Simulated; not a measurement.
A made-up structure of CH2OS2, singlet:

```xyz
6
angstrom
O 1.1901 -1.9392 0.2275
C 0.7549 -0.8343 0.1599
S -0.5777 -0.3936 -0.9479
S -0.7604 1.6023 -0.5675
H -1.0443 -1.2933 -1.8547
H -1.7141 1.5283 0.3802
```

It is relaxed with PBE-D4/def2-SVP and then PBE0-D4/def2-TZVP. Atoms count as bonded within 1.22 times the sum of their covalent radii (H–H: 0.88 Å). The end point is not checked to be a true minimum.

(1) Does its bonding change? (A judgement: the text doesn't fix the answer.)

Results:

(1) The calculation gives: Yes. Formed: none; broken: C2–S3.

Where it ends: The first stage lowers the energy by 2.93 eV in 58 steps. It ends as a complex of H₂S₂ ([SH][SH]) + CO:
```xyz
6
angstrom
O 1.4470 -1.9509 0.7822
C 0.8517 -1.0034 0.8759
S -0.8006 -0.0999 -2.0138
S -1.1954 1.5044 -0.8092
H -1.8900 -0.8417 -1.7347
H -0.5642 1.0617 0.2972
```

Labels in which every atom is bracketed show which atoms are joined, not bond orders.

For scale, one of the runs: PBE0-D4/def2-TZVP relaxation, 148 basis functions, launched by `dft run in.yaml --threads 2 --pin off --events-out ev --progress --plain --max-ram 4352MiB`. The run took about 32 s on 2 CPU threads of an Arm Neoverse V2 (shared host).
